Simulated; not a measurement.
A made-up structure of CH$_{3}$NS$_{2}$, singlet:

```json
{"atom": "N1", "x (Å)": "1.1237", "y (Å)": "-1.2192", "z (Å)": "0.3015"}
{"atom": "C2", "x (Å)": "0.2970", "y (Å)": "-0.2818", "z (Å)": "0.1495"}
{"atom": "S3", "x (Å)": "0.3726", "y (Å)": "1.0643", "z (Å)": "1.2866"}
{"atom": "S4", "x (Å)": "-0.9403", "y (Å)": "-0.2585", "z (Å)": "-1.1277"}
{"atom": "H5", "x (Å)": "1.2474", "y (Å)": "1.3473", "z (Å)": "2.2886"}
{"atom": "H6", "x (Å)": "-0.8656", "y (Å)": "1.5295", "z (Å)": "1.0665"}
{"atom": "H7", "x (Å)": "-1.0619", "y (Å)": "1.0736", "z (Å)": "-1.2307"}
```

It is relaxed with PBE-D4/def2-SVP and then PBE0-D4/def2-TZVP. Atoms count as bonded within 1.22 times the sum of their covalent radii (H–H: 0.88 Å). The end point is not checked to be a true minimum.

Q: Does its bonding change? (Judge from chemistry; the calculation decides.)

A: The calculation gives: Yes. Formed: none; broken: C2–S3.

Where it ends: The first stage lowers the energy by 4.21 eV in 18 steps. It ends as a complex of CHNS ([N][C][SH]) + H₂S:
```xyz
7
angstrom
N 0.9520 -1.6272 0.4014
C 0.2830 -1.0464 -0.3394
S 0.0807 2.2613 1.2604
S -0.6922 -0.2170 -1.4312
H 0.9959 1.2963 1.4538
H -0.7987 1.6627 2.0794
H -0.6478 0.9255 -0.6901
```

Labels in which every atom is bracketed show which atoms are joined, not bond orders.

For scale, one of the runs: PBE0-D4/def2-TZVP relaxation, 154 basis functions, launched by `dft run in.yaml --threads 2 --pin off --events-out ev --progress --plain --max-ram 4352MiB`. Hardware: 2 CPU threads of an Intel Xeon Platinum 8488C, shared host. Wall time about 32 s.
